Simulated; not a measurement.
Diatomic OH, multiplicity 2 (the spin of the measured ground state).

| level | bond energy D_e (kcal/mol) | minus measured |
|---|---|---|
| SVWN5/def2-TZVPP | 123.51 | 16.47 |
| PBE/def2-TZVPP | 109.25 | 2.21 |
| r2SCAN/def2-TZVPP | 107.96 | 0.92 |
| B97M-V/def2-TZVPP | 106.77 | -0.27 |
| B3LYP/def2-TZVPP | 107.57 | 0.52 |
| PBE0/def2-TZVPP | 105.12 | -1.92 |
| BHLYP/def2-TZVPP | 101.72 | -5.32 |
| CAM-B3LYP/def2-TZVPP | 107.75 | 0.71 |
| wB97X-V/def2-TZVPP | 106.60 | -0.44 |
| wB97M-V/def2-TZVPP | 107.03 | -0.01 |
| B2PLYP/def2-TZVPP | 105.71 | -1.33 |
| CCSD/aug-cc-pVTZ | 103.13 | -3.91 |
| CCSD/def2-TZVPP | 102.14 | -4.91 |
| CCSD/aug-cc-pVQZ | 104.59 | -2.45 |
| CCSD/def2-QZVPP | 104.19 | -2.85 |
| CCSD(T)/aug-cc-pVTZ | 104.68 | -2.36 |
| CCSD(T)/def2-TZVPP | 103.51 | -3.53 |
| CCSD(T)/aug-cc-pVQZ | 106.22 | -0.82 |
| CCSD(T)/def2-QZVPP | 105.77 | -1.27 |

Measured: 107.04 kcal/mol (measured D0 [from 0 K enthalpies of formation in NIST CCCBDB] plus the zero-point energy at CCSD(T)/CBS(aug-cc-pVTZ, aug-cc-pVQZ); spin–orbit terms not removed).

The rows run from 101.72 (BHLYP/def2-TZVPP) to 123.51 kcal/mol (SVWN5/def2-TZVPP). From def2-TZVPP to def2-QZVPP CCSD(T) changes by 2.26. The 11 functionals in def2-TZVPP without D3 or D4 span 21.79, from BHLYP to SVWN5.

D_e counts from the fitted minimum to each atom's lowest state at the same level, without counterpoise.

Cores are frozen in the correlated methods.

Programs: an electronic-structure code (Gaussian orbitals). Values without a source in brackets are computed.

The program is an electronic-structure code.
